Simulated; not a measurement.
**Nudged elastic band run: AlClFH3**

Input:

```yaml
crystal:
  periodic: [false, false, false]
  atoms:
    - { symbol: Al, position_ang: [-0.587498, 0.10665, -0.328905] }
    - { symbol: Cl, position_ang: [1.254323, 1.199449, -0.760337] }
    - { symbol: H, position_ang: [-0.915632, -1.047813, -1.359863] }
    - { symbol: H, position_ang: [-1.629451, 0.909668, 0.550183] }
    - { symbol: H, position_ang: [1.339677, -0.337356, 0.846502] }
    - { symbol: F, position_ang: [0.538581, -0.830498, 1.052421] }
basis:
  gaussian: { orbitals: "6-31G*" }
hamiltonian:
  xc: pbe0
  dispersion: d4
neb:
  order_check: false
  images: 7
  f_tol: 0.03
  max_iterations: 60
  initial_path: linear
  final_atoms:
    - { symbol: Al, position_ang: [-0.77200434, -0.21718109, -0.06611128] }
    - { symbol: Cl, position_ang: [1.51377027, 1.03925558, -0.4992112] }
    - { symbol: H, position_ang: [-0.96760897, -0.98842132, -1.43698855] }
    - { symbol: H, position_ang: [-1.68018451, 0.96603329, 0.47024712] }
    - { symbol: H, position_ang: [1.69460258, 0.1748941, 0.4544056] }
    - { symbol: F, position_ang: [0.21142496, -0.97448057, 1.0776593] }
```

Command:

```bash
$ dft run input.yaml --threads 1 --pin off --max-ram 2048MiB --backend cpu --events-out ev --progress --plain --runs-dir out
```

Output, in part (warnings, iteration lines, the closing report on the highest movable image, with atoms numbered from 0):

```
NEB end point (image 0): max|allowed force component| = 8.500e-3 eV/Å (the criterion of neb.relax_end_points is 1.000e-2)
NEB end point (image 8): max|allowed force component| = 1.456e-2 eV/Å (the criterion of neb.relax_end_points is 1.000e-2)
NEB iter   1: max|band force component| = 2.072e0 eV/Å  barrier→ = 0.9354 eV  barrier← = 0.7722 eV  Δτ_max = 0.2000 Å  (208 SCF iters)
NEB iter   2: max|band force component| = 1.634e0 eV/Å  barrier→ = 0.3312 eV  barrier← = 0.1680 eV  Δτ_max = 0.2000 Å  (179 SCF iters)
NEB iter   3: max|band force component| = 3.727e0 eV/Å  barrier→ = 0.5386 eV  barrier← = 0.3754 eV  Δτ_max = 0.1018 Å  (178 SCF iters)
NEB iter   4: max|band force component| = 9.256e-1 eV/Å  barrier→ = 0.3195 eV  barrier← = 0.1563 eV  Δτ_max = 0.1636 Å  (168 SCF iters)
NEB iter   5: max|band force component| = 3.084e-1 eV/Å  barrier→ = 0.2512 eV  barrier← = 0.0880 eV  CI = image 4  Δτ_max = 0.0398 Å  (176 SCF iters)
NEB iter   6: max|band force component| = 1.669e-1 eV/Å  barrier→ = 0.2469 eV  barrier← = 0.0837 eV  CI = image 4  Δτ_max = 0.0190 Å  (165 SCF iters)
NEB iter   7: max|band force component| = 4.541e-2 eV/Å  barrier→ = 0.2459 eV  barrier← = 0.0827 eV  CI = image 4  Δτ_max = 0.0042 Å  (161 SCF iters)
NEB iter   8: max|band force component| = 2.570e-2 eV/Å  barrier→ = 0.2458 eV  barrier← = 0.0826 eV  CI = image 4  Δτ_max = 0.0000 Å  (299 SCF iters)
Total energy: -21875.99888513 eV, -803.9281309441 hartree
Atom 0 at    -0.657241    -0.101662    -0.140954 Å, force     0.001713     0.006157    -0.009237 eV/Å
Atom 1 at     1.412831     1.052986    -0.544439 Å, force    -0.005206    -0.002191    -0.005379 eV/Å
Atom 2 at    -0.928764    -1.054744    -1.371514 Å, force    -0.002478     0.001187    -0.001737 eV/Å
Atom 3 at    -1.650395     0.914123     0.550542 Å, force    -0.000850    -0.001389     0.001835 eV/Å
Atom 4 at     1.325376     0.008992     0.483417 Å, force     0.004349     0.002445     0.007091 eV/Å
Atom 5 at     0.498193    -0.819593     1.022949 Å, force     0.002472    -0.006211     0.007427 eV/Å
Dipole moment:    -0.005917    -0.041521     0.040369 e Å
```

It converged. Another band between the same ends (7 images) ends at a top of the same energy, where a vibrational analysis finds 1 clearly imaginary mode. The orbitals stay closed-shell, which can raise the energy where a bond breaks towards radicals; this wasn't checked here.

Final band (atoms are numbered from 1 in the order of the input):

```csv
image,path coordinate (Å),energy (kcal/mol),H5–F6 (Å),Cl2–H5 (Å)
0,0.00,0.0,0.96,2.23
1,0.17,0.4,0.98,2.01
2,0.34,1.8,1.02,1.81
3,0.51,4.2,1.12,1.63
4,0.69,5.7,1.29,1.47
5,0.83,5.0,1.46,1.38
6,0.98,4.2,1.63,1.33
7,1.12,3.9,1.80,1.31
8,1.27,3.8,1.98,1.30
```

Run time: 2.2 min on 1 thread of Intel(R) Xeon(R) Platinum 8259CL CPU @ 2.50GHz (Skylake/Cascade Lake), on a shared host, peak memory 0.18 GiB.
